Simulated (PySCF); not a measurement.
Start geometry of azobenzene (`c1cccc(/N=N/c2ccccc2)c1`) from GFN2-xTB (Å):
```
atom  x, y, z in Å
C1     4.507   -0.067   -0.328
C2     3.867   -0.875   -1.261
C3     2.477   -0.966   -1.313
C4     1.751   -0.237   -0.399
N5     0.347   -0.336   -0.546
N6    -0.361   -0.036    0.472
C7    -1.714    0.008    0.295
C8    -2.313    0.270   -0.948
C9    -3.701    0.394   -1.007
C10   -4.486    0.251    0.121
C11   -3.899   -0.003    1.348
C12   -2.513   -0.110    1.446
C13    2.316    0.607    0.529
C14    3.703    0.697    0.568
H15    5.559    0.025   -0.308
H16    4.473   -1.425   -1.946
H17    2.003   -1.594   -2.019
H18   -1.707    0.381   -1.807
H19   -4.167    0.584   -1.978
H20   -5.581    0.357    0.043
H21   -4.521   -0.103    2.212
H22   -2.032   -0.329    2.376
H23    1.733    1.177    1.196
H24    4.197    1.348    1.270
```

Problem. What comes out of this run: PBE0-D3(BJ)/def2-SVP geometry optimisation, gas phase in PySCF?

Solution. 
```
atom  x, y, z in Å
C1     4.506    0.109   -0.399
C2     3.855   -0.210   -1.590
C3     2.464   -0.275   -1.623
C4     1.722   -0.022   -0.465
N5     0.323   -0.113   -0.600
N6    -0.331    0.112    0.435
C7    -1.729    0.021    0.299
C8    -2.385   -0.289   -0.902
C9    -3.772   -0.353   -0.929
C10   -4.514   -0.110    0.232
C11   -3.863    0.198    1.425
C12   -2.473    0.264    1.459
C13    2.378    0.299    0.734
C14    3.764    0.363    0.760
H15    5.597    0.161   -0.370
H16    4.433   -0.408   -2.496
H17    1.921   -0.522   -2.537
H18   -1.780   -0.474   -1.791
H19   -4.286   -0.594   -1.863
H20   -5.605   -0.162    0.202
H21   -4.441    0.388    2.333
H22   -1.930    0.504    2.376
H23    1.773    0.492    1.621
H24    4.280    0.612    1.690
```

The energy falls by 36.6 kJ/mol over 13 energy and gradient evaluations, the largest force component goes from 0.0575 to 1.6e-04 Eh/bohr, and the atoms move by 0.621 Å rms after alignment. The bond that changes most is N6–C7 (azo nitrogen to aromatic carbon bearing nitrogen), which lengthens by 0.043 Å. Bonds longer at the end by more than 0.005 Å: 13 of 25; shorter: 6. Among the angles that change most is C3–C4–C13, from 123.8° to 120.0°. Among the dihedrals that turn most is N5–N6–C7–C8, from -26° to 0°. Rotational constants go from 2749, 291.6, 273.1 to 2738, 294.3, 265.7 MHz. The orientation of the end geometry is arbitrary; only internal coordinates are fixed.

The run used 246 basis functions and 107 SCF cycles in all. On Intel Xeon, 2 threads, shared host with 64 logical CPUs at a one-minute load of 61, this took 6.7 min wall, 15 min CPU and 1.5 GiB of memory at its peak.

Stationary, but not proved a minimum. One conformer, not necessarily the lowest.
